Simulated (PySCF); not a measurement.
# CHF2 (difluoromethyl radical): UMP2/STO-3G

What is the vertical ionisation energy of CHF2 (difluoromethyl radical) at UMP2/STO-3G? 

The calculation is run with PySCF 2.14.0.

4 further runs of the same task are left out: 4 set aside as unsound or not needed.

### Step 1. The structure to begin with

The species is CHF2 (4 atoms), meant as a doublet with charge 0. SMILES: `F[CH]F`. Geometry: relaxed at PBE0-D4/def2-TZVP.

Bond lengths: F1–C2 1.321 Å, C2–F3 1.321 Å, C2–H4 1.090 Å. Angles: F1–C2–F3 111.3°, F1–C2–H4 114.3°, F3–C2–H4 114.3°.

### Step 2. The energy at UMP2/STO-3G

run.py

```python
from pyscf import gto, mp

molecule = gto.M(
    atom='''
F     -2.283167     0.500022    -0.267774
C      0.072943     0.119809     0.461849
F      0.818440    -2.204932    -0.055936
H      1.391783     1.584913    -0.138139
''',
    verbose=4,
    max_memory=1860,
    unit='bohr',
    spin=1,
    charge=0,
    basis='sto-3g',
)

calc0 = molecule.UHF()
calc0.conv_tol = 1e-10
calc0.kernel()
if not calc0.converged:
    calc0 = calc0.newton().run(calc0.mo_coeff, calc0.mo_occ)

pt = mp.MP2(calc0, frozen=3).run()
e_final = pt.e_tot
print(f'total energy: {e_final:.8f} hartree')
```

On the command line:

```console
$ OMP_NUM_THREADS=1 python run.py
```

What it wrote:

```text
PySCF version 2.14.0

[INPUT] num. atoms = 4
[INPUT] num. electrons = 25
[INPUT] charge = 0
[INPUT] spin (= nelec alpha-beta = 2S) = 1
[INPUT] symmetry False subgroup None
[INPUT] Mole.unit = bohr
[INPUT] Symbol           X                Y                Z      unit          X                Y                Z       unit  Magmom
[INPUT]  1 F     -1.208199945125   0.264600247359  -0.141699898477 AA   -2.283167000000   0.500022000000  -0.267774000000 Bohr   0.0
[INPUT]  2 C      0.038599773296   0.063400192463   0.244399965686 AA    0.072943000000   0.119809000000   0.461849000000 Bohr   0.0
[INPUT]  3 F      0.433099796505  -1.166799766028  -0.029600056470 AA    0.818440000000  -2.204932000000  -0.055936000000 Bohr   0.0
[INPUT]  4 H      0.736499846146   0.838699840891  -0.073100010739 AA    1.391783000000   1.584913000000  -0.138139000000 Bohr   0.0

nuclear repulsion = 70.5382768003855
number of shells = 10
number of NR pGTOs = 48
number of NR cGTOs = 16
basis = sto-3g
ecp = {}

******** <class 'pyscf.scf.uhf.UHF'> ********
method = UHF
initial guess = minao
damping factor = 0
level_shift factor = 0
DIIS = <class 'pyscf.scf.diis.CDIIS'>
diis_start_cycle = 1
diis_space = 8
diis_damp = 0
SCF conv_tol = 1e-10
SCF conv_tol_grad = None
SCF max_cycles = 50
direct_scf = True
direct_scf_tol = 1e-13
number electrons alpha = 13  beta = 12
Set gradient conv threshold to 1e-05
init E= -234.21213118562
[... the frontier-level lines of each cycle are left out ...]

cycle= 1 E= -233.904737038328  delta_E= 0.307  |g|= 0.337  |ddm|= 1.81
cycle= 2 E= -233.992728237662  delta_E= -0.088  |g|= 0.0872  |ddm|= 0.556
cycle= 3 E= -233.99933049592  delta_E= -0.0066  |g|= 0.0304  |ddm|= 0.129
cycle= 4 E= -234.001035674023  delta_E= -0.00171  |g|= 0.0105  |ddm|= 0.0928
cycle= 5 E= -234.001284740277  delta_E= -0.000249  |g|= 0.00335  |ddm|= 0.036
cycle= 6 E= -234.001306926996  delta_E= -2.22e-05  |g|= 0.001  |ddm|= 0.0119
cycle= 7 E= -234.001308818616  delta_E= -1.89e-06  |g|= 0.00028  |ddm|= 0.00317
cycle= 8 E= -234.001308990404  delta_E= -1.72e-07  |g|= 5.82e-05  |ddm|= 0.00111
cycle= 9 E= -234.001308997032  delta_E= -6.63e-09  |g|= 2.44e-05  |ddm|= 0.000177
cycle= 10 E= -234.001308998358  delta_E= -1.33e-09  |g|= 4.46e-06  |ddm|= 0.000102
cycle= 11 E= -234.001308998393  delta_E= -3.54e-11  |g|= 1.31e-06  |ddm|= 1.52e-05
Extra cycle  E= -234.001308998395  delta_E= -2.22e-12  |g|= 6.67e-07  |ddm|= 2.72e-06
converged SCF energy = -234.001308998395  <S^2> = 0.7549437  2S+1 = 2.0049376

******** <class 'pyscf.mp.ump2.UMP2'> ********
nocc = (np.int64(10), np.int64(9)), nmo = (13, 13)
frozen orbitals 3
E(UMP2) = -234.073380683085  E_corr = -0.0720716846900124
E(SCS-UMP2) = -234.077073358719  E_corr = -0.0757643603234056
E_corr(same-spin) = -0.0123711476591645
E_corr(oppo-spin) = -0.0597005370308479
total energy: -234.07338068 hartree
```

Wall time 0.36 s (1 thread of AMD EPYC 9R45 (Zen 5), shared host); peak memory 0.12 GiB.

### Step 3. The singlet cation

calc.py

```python
from pyscf import gto, scf, mp

system = gto.M(
    atom='''
F       -1.208200       0.264600      -0.141700
C        0.038600       0.063400       0.244400
F        0.433100      -1.166800      -0.029600
H        0.736500       0.838700      -0.073100
''',
    max_memory=1860,
    basis='sto-3g',
    charge=1,
    verbose=3,
)

calc0 = scf.RHF(system)
calc0.conv_tol = 1e-10
calc0.kernel()
if not calc0.converged:
    calc0 = calc0.newton().run(calc0.mo_coeff, calc0.mo_occ)

pt = mp.MP2(calc0, frozen=3).run()
e_final = pt.e_tot
print('E = %.10f Eh' % e_final)
```

On the command line:

```console
$ OMP_NUM_THREADS=1 python calc.py
```

What it wrote:

```text
converged SCF energy = -233.716090432366
E(RMP2) = -233.846853077071  E_corr = -0.130762644705161
E(SCS-RMP2) = -233.848535510277  E_corr = -0.132445077910857
E = -233.8468530771 Eh
```

It took 0.36 s on 1 thread of AMD EPYC 9R45 (Zen 5), shared host; peak memory 0.11 GiB.

### Step 4. What came out

At UMP2/STO-3G, 3 core orbitals frozen:

| quantity | value |
| --- | --- |
| doublet CHF2: total energy | -234.07338 Eh |
| doublet CHF2: dipole moment (Hartree–Fock density) | 0.91 D |
| doublet CHF2: HOMO energy (Hartree–Fock orbitals) (highest over α and β) | -8.37 eV |
| doublet CHF2: LUMO energy (Hartree–Fock orbitals) (lowest over α and β) | 7.74 eV |
| doublet CHF2: correlation energy (3 core orbitals frozen) | -72.1 mEh |
| doublet CHF2: ⟨S²⟩ of the reference determinant | 0.755 |
| singlet cation: total energy | -233.84685 Eh |
| singlet cation: HOMO energy (Hartree–Fock orbitals) | -23.72 eV |
| singlet cation: LUMO energy (Hartree–Fock orbitals) | -6.88 eV |
| singlet cation: HOMO–LUMO gap (Hartree–Fock orbitals) | 16.84 eV |
| singlet cation: correlation energy (3 core orbitals frozen) | -130.8 mEh |
| vertical ionisation energy (to the singlet cation) | 6.164 eV |

Removing an electron at fixed nuclei costs 6.16 eV (595 kJ/mol). Only the singlet of the ionised species was computed; a triplet could lie lower. In a minimal basis such a difference can be off by several eV, whatever the method.
